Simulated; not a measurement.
Job for the program: R-CCSD(T)/aug-cc-pV(D+d)Z on SiH4 (SMILES [SiH4]). Files ending in .json are basis or fitting sets from the Basis Set Exchange.

Input:
```yaml
crystal:
  periodic: [false, false, false]
  atoms:
    - {symbol: Si, position_ang: [0.01589091, -0.30158585, 0.19159902]}
    - {symbol: H, position_ang: [-1.17819869, -0.19754552, 1.05935938]}
    - {symbol: H, position_ang: [-0.36600159, -0.03244797, -1.21292597]}
    - {symbol: H, position_ang: [0.57665934, -1.66818226, 0.29681122]}
    - {symbol: H, position_ang: [1.03143585, 0.68019181, 0.63077815]}
basis:
  gaussian:
    orbitals: aug-cc-pV_D+d_Z.json
magnetization: {spin_polarized: false}
correlation: {method: ccsd_t, electrons: outside_noble_gas}
scf: {lower_state_search: off}
```

Output:

```
WARN dft: RAYON_NUM_THREADS=2 ignored (pool sized by the plan → 2); use --threads N
Functional definition: HF
these checks for a lower state are left out or cut short: stability, starts, cluster_reference, orbital_swaps, neighbouring_geometries, increment
integrals: 0.04 GiB planned
680 factors; integrals over basis functions are off by at most 7.8e-4 eV
mean field: 0.10 GiB planned
mean field evaluation 1: about -7924.6874 eV, gradient 9.7e0 eV
mean field evaluation 2: about -7924.6866 eV, gradient 9.7e0 eV
mean field evaluation 4: about -7925.3240 eV, gradient 3.2e-1 eV
mean field evaluation 8: about -7925.3250 eV, gradient 1.4e-5 eV
mean field -7925.32499596 eV, -291.2503216235 hartree, gradient 2.8e-6 eV, S^2 0.000000; 0 other end points of the search recorded, 0 dependent functions left out
5 core orbitals not correlated
reference -7925.32499596 eV, -291.2503216235 hartree; 4, 4 occupied and 59, 59 virtual orbitals, 680 factors
second order -3.30599069 eV of doubles, -0.00000000 eV of singles
coupled cluster: 0.15 GiB planned
cycle   1  -3.94720364 eV  change   -6.4e-1 eV  update   5.6e-2
cycle   2  -4.17202821 eV  change   -2.2e-1 eV  update   1.9e-2
cycle   3  -4.17596089 eV  change   -3.9e-3 eV  update   4.2e-3
cycle   4  -4.17483559 eV  change    1.1e-3 eV  update   1.4e-3
cycle   5  -4.17464069 eV  change    1.9e-4 eV  update   4.0e-4
cycle   6  -4.17459592 eV  change    4.5e-5 eV  update   8.0e-5
cycle   7  -4.17460271 eV  change   -6.8e-6 eV  update   2.0e-5
cycle   8  -4.17460740 eV  change   -4.7e-6 eV  update   4.8e-6
perturbative correction -0.07871209 eV, -0.0028926159 hartree
Total energy: -7929.57831545 eV, -291.4066282316 hartree
Checks for a lower state left out: stability, starts, cluster_reference, orbital_swaps, neighbouring_geometries, increment
```

Self-consistency was reached.

Cost: around 0.6 core-seconds (rough).
